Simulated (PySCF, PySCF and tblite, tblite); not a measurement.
# 1-isopropylhydrazine (C₃H₁₀N₂): a scan of pyramidal angle, part 3 of 4

PySCF and tblite. Atoms count from 0. The steps go on from the part before.

## (15) Couplings, coordinate held at -0.1: B3LYP/pcJ-1+6-31G*

Job settings and geometry (Å):

```
{"job": {"kind": "j", "xc": "B3LYP", "basis": {"default": "6-31G*", "H": "pcJ-1", "N": "pcJ-1"}, "nuclei": ["H", "N"], "every": 2, "pop": false}, "charge": 0, "multiplicity": 1}
C     -1.617239    -0.118445    -0.621675
C     -0.131349     0.104973    -0.369505
C      0.103527     1.386089     0.426018
N      0.387121    -1.028366     0.400848
N      1.770971    -1.059344     0.501617
H     -2.042428     0.729049    -1.152525
H     -2.134789    -0.236705     0.326587
H     -1.777266    -1.014241    -1.218725
H      0.392034     0.193189    -1.341852
H     -0.278307     2.246633    -0.116938
H      1.166792     1.525684     0.602380
H     -0.401148     1.316529     1.385703
H      0.031739    -1.899627     0.000519
H      2.172003    -0.965069     1.410022
H      2.357986    -1.168889    -0.306786
```

Log:

```text
coarse grid: 11584 points
cycle   1  E = -229.7691098311  dE =  3.706e-01  |g| = 4.974e-01  |ddm| = 2.911e+00
cycle   2  E = -229.7456089225  dE =  2.350e-02  |g| = 5.933e-01  |ddm| = 9.528e-01
cycle   3  E = -229.8315982010  dE = -8.599e-02  |g| = 4.179e-02  |ddm| = 5.198e-01
cycle   4  E = -229.8318058902  dE = -2.077e-04  |g| = 2.345e-02  |ddm| = 4.534e-02
cycle   5  E = -229.8319221156  dE = -1.162e-04  |g| = 5.036e-03  |ddm| = 2.179e-02
cycle   6  E = -229.8319272078  dE = -5.092e-06  |g| = 1.244e-03  |ddm| = 4.255e-03
final grid: 109328 points
cycle   7  E = -229.8207358324  dE = -4.908e-05  |g| = 7.719e-03  |ddm| = 2.334e-02
cycle   8  E = -229.8207283101  dE =  7.522e-06  |g| = 9.585e-03  |ddm| = 1.384e-02
cycle   9  E = -229.8207501537  dE = -2.184e-05  |g| = 3.698e-04  |ddm| = 7.846e-03
cycle  10  E = -229.8207501693  dE = -1.561e-08  |g| = 2.308e-04  |ddm| = 4.384e-04
cycle  11  E = -229.8207501810  dE = -1.168e-08  |g| = 4.572e-05  |ddm| = 2.065e-04
cycle  12  E = -229.8207501814  dE = -4.314e-10  |g| = 1.122e-05  |ddm| = 4.844e-05
converged SCF energy = -229.8207501814

Indirect spin-spin couplings (Hz)
  i      j    bonds     total        FC       PSO       DSO        SD
  3 N    4 N    1     -4.527    -5.249     0.231     0.037     0.454
  3 N    5 H    3     -8.387    -8.458    -0.092     0.174    -0.011
  3 N    6 H    3     -1.719    -1.718     0.032    -0.059     0.026
  3 N    7 H    3     -1.454    -1.411    -0.048    -0.022     0.026
  3 N    8 H    2      0.459     0.402    -0.008     0.054     0.010
  3 N    9 H    3     -7.464    -7.594    -0.040     0.177    -0.008
  3 N   10 H    3     -1.299    -1.293    -0.016    -0.018     0.029
  3 N   11 H    3     -1.370    -1.424     0.102    -0.051     0.003
  3 N   12 H    1    -74.622   -71.970    -2.155    -0.413    -0.083
  3 N   13 H    2    -12.315   -12.239    -0.330     0.224     0.030
  3 N   14 H    2      1.980     2.248    -0.560     0.276     0.017
  4 N    5 H    4     -1.307    -1.363    -0.085     0.150    -0.009
  4 N    6 H    4      0.247     0.202    -0.072     0.128    -0.011
  4 N    8 H    3     -3.315    -3.259    -0.072    -0.011     0.027
  4 N    9 H    4      0.191     0.130    -0.078     0.136     0.003
  4 N   12 H    2     -1.437    -1.428    -0.260     0.180     0.070
  4 N   13 H    1   -115.613  -112.929    -1.962    -0.337    -0.385
  4 N   14 H    1   -102.871   -99.828    -2.288    -0.348    -0.408
  5 H    6 H    2    -14.071   -13.519     2.055    -2.607         -
  5 H    7 H    2    -14.223   -13.704     2.096    -2.615         -
  5 H    8 H    3      2.399     2.533     0.216    -0.350         -
  5 H    9 H    4      0.433     0.092    -0.907     1.247         -
  5 H   11 H    4     -0.446    -0.241     0.333    -0.538         -
  5 H   12 H    4     -0.785    -0.269     1.163    -1.680         -
  5 H   14 H    5     -0.358    -0.079     0.900    -1.178         -
  6 H    7 H    2    -13.013   -12.490     2.017    -2.541         -
  6 H    8 H    3     12.320    13.268     1.840    -2.788         -
  6 H    9 H    4     -0.495    -0.253     0.413    -0.654         -
  6 H   10 H    4     -0.746    -0.243     1.090    -1.593         -
  6 H   13 H    5     -0.198    -0.053     0.889    -1.034         -
  7 H    8 H    3      3.998     4.122     0.141    -0.265         -
  7 H    9 H    4     -0.263     0.238     1.059    -1.560         -
  7 H   10 H    4      2.889     3.423     1.322    -1.856         -
  7 H   11 H    4     -0.697    -0.192     1.124    -1.629         -
  8 H    9 H    3      1.978     2.072     0.166    -0.259         -
  8 H   10 H    3      3.925     4.040     0.089    -0.204         -
  8 H   11 H    3     11.115    12.055     1.831    -2.772         -
  8 H   12 H    3      0.768     0.941     0.802    -0.975         -
  8 H   13 H    4     -0.788    -0.638     1.932    -2.082         -
  8 H   14 H    4      1.408     1.234    -0.938     1.111         -
  9 H   10 H    2    -13.681   -13.154     2.039    -2.566         -
  9 H   11 H    2    -13.144   -12.595     2.035    -2.583         -
  9 H   12 H    4      2.237     2.671     1.732    -2.166         -
  9 H   13 H    5     -0.319     0.033     1.045    -1.397         -
  9 H   14 H    5     -0.362    -0.064     0.916    -1.213         -
 10 H   11 H    2    -13.794   -13.269     1.896    -2.421         -
 10 H   12 H    4     -0.704    -0.470     2.081    -2.315         -
 10 H   13 H    5      0.405     0.235    -0.641     0.811         -
 11 H   12 H    4     -0.267    -0.095     1.610    -1.781         -
 11 H   14 H    5     -0.288    -0.035     1.422    -1.674         -
 12 H   13 H    3      4.153     4.308     3.434    -3.590         -
 12 H   14 H    3     -1.211    -1.039     1.446    -1.618         -
 13 H   14 H    2     25.737    24.838     7.084    -6.185         -
```

Run time: 18 s. Hardware: 1 thread of Intel Xeon 6975P-C, shared host; peak memory 0.85 GiB.

This run: HOMO -6.07 eV, LUMO 1.34 eV; dipole 1.14 D.

## (16) Couplings, coordinate held at -43.1: B3LYP/pcJ-1+6-31G*

Job settings and geometry (Å):

```
{"job": {"kind": "j", "xc": "B3LYP", "basis": {"default": "6-31G*", "H": "pcJ-1", "N": "pcJ-1"}, "nuclei": ["H", "N"], "every": 2, "pop": false}, "charge": 0, "multiplicity": 1}
C     -1.579633    -0.111503    -0.633159
C     -0.094031     0.047049    -0.329083
C      0.154753     1.328108     0.468861
N      0.342948    -1.106123     0.448035
N      1.763563    -1.283532     0.545039
H     -1.950617     0.760752    -1.164498
H     -2.131434    -0.221453     0.296412
H     -1.756965    -0.991283    -1.248424
H      0.464385     0.114412    -1.288346
H     -0.241725     2.185295    -0.068636
H      1.217900     1.496518     0.630393
H     -0.336951     1.254477     1.435285
H     -0.031050    -1.958803     0.037749
H      2.040978    -0.533152     1.182975
H      2.161085    -0.948373    -0.347464
```

Log:

```text
coarse grid: 11584 points
cycle   1  E = -229.7766428242  dE =  3.067e-01  |g| = 4.847e-01  |ddm| = 2.871e+00
cycle   2  E = -229.7601892787  dE =  1.645e-02  |g| = 5.514e-01  |ddm| = 9.429e-01
cycle   3  E = -229.8357775957  dE = -7.559e-02  |g| = 5.074e-02  |ddm| = 5.088e-01
cycle   4  E = -229.8361553500  dE = -3.778e-04  |g| = 2.295e-02  |ddm| = 5.076e-02
cycle   5  E = -229.8362590028  dE = -1.037e-04  |g| = 6.528e-03  |ddm| = 2.218e-02
cycle   6  E = -229.8362673772  dE = -8.374e-06  |g| = 1.378e-03  |ddm| = 4.944e-03
final grid: 109328 points
cycle   7  E = -229.8249003734  dE = -5.203e-05  |g| = 7.615e-03  |ddm| = 2.319e-02
cycle   8  E = -229.8248932843  dE =  7.089e-06  |g| = 9.420e-03  |ddm| = 1.384e-02
cycle   9  E = -229.8249145305  dE = -2.125e-05  |g| = 4.070e-04  |ddm| = 7.749e-03
cycle  10  E = -229.8249145491  dE = -1.858e-08  |g| = 2.670e-04  |ddm| = 4.790e-04
cycle  11  E = -229.8249145643  dE = -1.523e-08  |g| = 5.510e-05  |ddm| = 2.339e-04
cycle  12  E = -229.8249145649  dE = -6.306e-10  |g| = 1.415e-05  |ddm| = 5.731e-05
converged SCF energy = -229.8249145649

Indirect spin-spin couplings (Hz)
  i      j    bonds     total        FC       PSO       DSO        SD
  3 N    4 N    1     -9.544   -11.013     0.639     0.032     0.798
  3 N    5 H    3     -7.384    -7.455    -0.096     0.177    -0.010
  3 N    6 H    3     -1.844    -1.835     0.017    -0.057     0.031
  3 N    7 H    3     -1.141    -1.105    -0.049    -0.015     0.028
  3 N    8 H    2      0.199     0.183    -0.034     0.059    -0.010
  3 N    9 H    3     -7.072    -7.208    -0.031     0.177    -0.010
  3 N   10 H    3     -0.671    -0.688    -0.006    -0.001     0.024
  3 N   11 H    3     -1.551    -1.605     0.113    -0.056    -0.002
  3 N   12 H    1    -74.363   -71.812    -2.050    -0.394    -0.106
  3 N   13 H    2     -1.905    -1.736    -0.305     0.061     0.074
  3 N   14 H    2     -0.263     0.072    -0.526     0.125     0.066
  4 N    5 H    4     -0.160    -0.198    -0.102     0.154    -0.014
  4 N    8 H    3     -2.438    -2.430    -0.077     0.013     0.056
  4 N   12 H    2     -5.994    -5.904    -0.284     0.133     0.061
  4 N   13 H    1    -60.401   -57.894    -2.211    -0.246    -0.050
  4 N   14 H    1    -50.579   -47.919    -2.411    -0.258     0.010
  5 H    6 H    2    -14.122   -13.562     2.055    -2.615         -
  5 H    7 H    2    -14.236   -13.707     2.089    -2.618         -
  5 H    8 H    3      2.341     2.479     0.205    -0.343         -
  5 H    9 H    4      0.461     0.067    -1.020     1.414         -
  5 H   10 H    4     -0.193     0.298     1.018    -1.509         -
  5 H   11 H    4     -0.466    -0.244     0.379    -0.600         -
  5 H   12 H    4     -0.753    -0.220     1.166    -1.699         -
  5 H   13 H    5     -0.509    -0.192     0.971    -1.288         -
  5 H   14 H    5     -0.478    -0.190     0.688    -0.976         -
  6 H    7 H    2    -13.314   -12.781     2.015    -2.547         -
  6 H    8 H    3     12.087    13.035     1.825    -2.773         -
  6 H    9 H    4     -0.485    -0.268     0.352    -0.568         -
  6 H   10 H    4     -0.788    -0.267     1.110    -1.631         -
  6 H   12 H    4     -0.176    -0.169    -0.137     0.131         -
  6 H   13 H    5     -0.185    -0.006     0.770    -0.949         -
  6 H   14 H    5     -0.365    -0.075     1.139    -1.430         -
  7 H    8 H    3      4.175     4.296     0.105    -0.226         -
  7 H   10 H    4      2.904     3.441     1.314    -1.851         -
  7 H   11 H    4     -0.769    -0.259     1.134    -1.644         -
  8 H    9 H    3      1.499     1.622     0.212    -0.335         -
  8 H   10 H    3      4.481     4.576     0.052    -0.147         -
  8 H   11 H    3     11.255    12.182     1.823    -2.749         -
  8 H   12 H    3      0.634     0.813     0.817    -0.996         -
  8 H   13 H    4     -0.191    -0.015     0.631    -0.806         -
  8 H   14 H    4      1.147     0.701    -2.152     2.598         -
  9 H   10 H    2    -14.508   -14.027     2.003    -2.484         -
  9 H   11 H    2    -13.817   -13.254     2.022    -2.585         -
  9 H   12 H    4      1.873     2.323     1.707    -2.157         -
  9 H   13 H    5     -0.484    -0.096     0.571    -0.959         -
  9 H   14 H    5     -0.388    -0.073     0.549    -0.864         -
 10 H   11 H    2    -13.233   -12.713     1.925    -2.445         -
 10 H   12 H    4     -0.915    -0.635     2.013    -2.292         -
 11 H   12 H    4     -0.323    -0.135     1.608    -1.795         -
 11 H   14 H    5     -0.277     0.022     0.987    -1.286         -
 12 H   13 H    3     14.205    14.222     4.271    -4.288         -
 12 H   14 H    3     -0.866    -0.711     1.721    -1.876         -
 13 H   14 H    2    -14.078   -14.528     3.543    -3.093         -
```

It took 18 s on 1 thread of Intel Xeon 6975P-C, shared host; peak memory 0.85 GiB.

This run: HOMO -6.37 eV, LUMO 1.03 eV; dipole 2.07 D.

## (17) Couplings, coordinate held at 26: B3LYP/pcJ-1+6-31G*

Job settings and geometry (Å):

```
{"job": {"kind": "j", "xc": "B3LYP", "basis": {"default": "6-31G*", "H": "pcJ-1", "N": "pcJ-1"}, "nuclei": ["H", "N"], "every": 2, "pop": false}, "charge": 0, "multiplicity": 1}
C     -1.614698    -0.132096    -0.610493
C     -0.132462     0.125817    -0.363646
C      0.080667     1.423364     0.409741
N      0.410069    -0.978417     0.421171
N      1.809649    -0.906966     0.516943
H     -2.057158     0.707833    -1.139649
H     -2.127532    -0.260134     0.339362
H     -1.759660    -1.031518    -1.206875
H      0.387995     0.207284    -1.337797
H     -0.279012     2.272427    -0.165329
H      1.138854     1.552634     0.616381
H     -0.453750     1.378144     1.354303
H      0.088244    -1.866325     0.021865
H      2.161410    -1.297040     1.376514
H      2.342428    -1.169956    -0.307328
```

Log:

```text
coarse grid: 11584 points
cycle   1  E = -229.7731012340  dE =  3.465e-01  |g| = 5.016e-01  |ddm| = 2.900e+00
cycle   2  E = -229.7497437257  dE =  2.336e-02  |g| = 5.936e-01  |ddm| = 9.923e-01
cycle   3  E = -229.8364253567  dE = -8.668e-02  |g| = 4.909e-02  |ddm| = 5.421e-01
cycle   4  E = -229.8367640071  dE = -3.387e-04  |g| = 2.384e-02  |ddm| = 5.220e-02
cycle   5  E = -229.8368838465  dE = -1.198e-04  |g| = 5.744e-03  |ddm| = 2.269e-02
cycle   6  E = -229.8368906540  dE = -6.808e-06  |g| = 1.302e-03  |ddm| = 4.959e-03
final grid: 109328 points
cycle   7  E = -229.8250756695  dE = -4.845e-05  |g| = 7.768e-03  |ddm| = 2.229e-02
cycle   8  E = -229.8250673194  dE =  8.350e-06  |g| = 9.833e-03  |ddm| = 1.408e-02
cycle   9  E = -229.8250901595  dE = -2.284e-05  |g| = 4.449e-04  |ddm| = 8.022e-03
cycle  10  E = -229.8250901823  dE = -2.284e-08  |g| = 2.784e-04  |ddm| = 5.087e-04
cycle  11  E = -229.8250901992  dE = -1.687e-08  |g| = 4.622e-05  |ddm| = 2.360e-04
cycle  12  E = -229.8250901996  dE = -4.193e-10  |g| = 1.369e-05  |ddm| = 4.932e-05
converged SCF energy = -229.8250901996

Indirect spin-spin couplings (Hz)
  i      j    bonds     total        FC       PSO       DSO        SD
  3 N    4 N    1     -8.057    -9.071     0.399     0.036     0.579
  3 N    5 H    3     -8.420    -8.497    -0.087     0.175    -0.012
  3 N    6 H    3     -1.748    -1.751     0.034    -0.059     0.027
  3 N    7 H    3     -1.280    -1.242    -0.048    -0.017     0.026
  3 N    8 H    2      0.488     0.413     0.002     0.057     0.016
  3 N    9 H    3     -7.344    -7.473    -0.043     0.180    -0.008
  3 N   10 H    3     -1.429    -1.420    -0.015    -0.024     0.030
  3 N   11 H    3     -1.273    -1.327     0.095    -0.043     0.002
  3 N   12 H    1    -67.363   -64.637    -2.237    -0.409    -0.080
  3 N   13 H    2     -7.556    -7.451    -0.323     0.177     0.041
  3 N   14 H    2      1.836     2.064    -0.510     0.230     0.052
  4 N    5 H    4     -1.415    -1.471    -0.088     0.148    -0.004
  4 N    6 H    4      0.302     0.262    -0.071     0.127    -0.016
  4 N    7 H    4      0.272     0.245    -0.078     0.112    -0.008
  4 N    8 H    3     -4.180    -4.118    -0.066    -0.025     0.029
  4 N    9 H    4      0.151     0.087    -0.068     0.126     0.005
  4 N   10 H    4      0.202     0.182     0.165    -0.145    -0.000
  4 N   11 H    4      0.221     0.169    -0.016     0.053     0.016
  4 N   12 H    2      1.562     1.599    -0.312     0.204     0.071
  4 N   13 H    1    -90.789   -88.225    -2.021    -0.291    -0.253
  4 N   14 H    1    -77.627   -74.800    -2.277    -0.308    -0.243
  5 H    6 H    2    -14.133   -13.579     2.049    -2.602         -
  5 H    7 H    2    -14.163   -13.640     2.096    -2.619         -
  5 H    8 H    3      2.285     2.425     0.226    -0.366         -
  5 H    9 H    4      0.419     0.089    -0.884     1.214         -
  5 H   11 H    4     -0.417    -0.239     0.268    -0.446         -
  5 H   12 H    4     -0.823    -0.300     1.169    -1.692         -
  5 H   13 H    5      0.157     0.433     1.317    -1.594         -
  5 H   14 H    5     -0.343    -0.067     0.915    -1.191         -
  6 H    7 H    2    -12.949   -12.426     2.015    -2.538         -
  6 H    8 H    3     12.202    13.148     1.838    -2.784         -
  6 H    9 H    4     -0.510    -0.243     0.473    -0.739         -
  6 H   10 H    4     -0.760    -0.264     1.072    -1.568         -
  6 H   13 H    5     -0.222    -0.099     0.927    -1.050         -
  7 H    8 H    3      4.082     4.202     0.121    -0.241         -
  7 H    9 H    4     -0.369     0.127     1.049    -1.545         -
  7 H   10 H    4      2.881     3.413     1.327    -1.859         -
  7 H   11 H    4     -0.643    -0.135     1.127    -1.636         -
  8 H    9 H    3      2.320     2.387     0.116    -0.183         -
  8 H   10 H    3      3.534     3.672     0.114    -0.253         -
  8 H   11 H    3     11.126    12.067     1.831    -2.773         -
  8 H   12 H    3      1.223     1.404     0.740    -0.920         -
  8 H   13 H    4     -0.980    -0.859     2.253    -2.374         -
  8 H   14 H    4      1.469     1.285    -0.879     1.063         -
  9 H   10 H    2    -13.497   -12.945     2.045    -2.597         -
  9 H   11 H    2    -12.947   -12.402     2.045    -2.590         -
  9 H   12 H    4      2.091     2.530     1.737    -2.176         -
  9 H   13 H    5     -0.301     0.027     1.352    -1.680         -
  9 H   14 H    5     -0.407    -0.123     0.985    -1.269         -
 10 H   11 H    2    -14.179   -13.649     1.878    -2.408         -
 10 H   12 H    4     -0.744    -0.516     2.100    -2.327         -
 10 H   13 H    5      0.176     0.084     0.481    -0.390         -
 11 H   12 H    4     -0.344    -0.158     1.618    -1.803         -
 11 H   14 H    5     -0.303    -0.056     1.518    -1.765         -
 12 H   13 H    3     -1.388    -1.186     2.109    -2.311         -
 12 H   14 H    3      2.834     3.005     0.867    -1.038         -
 13 H   14 H    2      7.752     7.067     5.967    -5.282         -
```

Wall time 18 s (1 thread of Intel Xeon 6975P-C, shared host); peak memory 0.86 GiB.

This run: HOMO -6.09 eV, LUMO 1.21 eV; dipole 1.74 D.

(Part 3 of 4 ends here.)
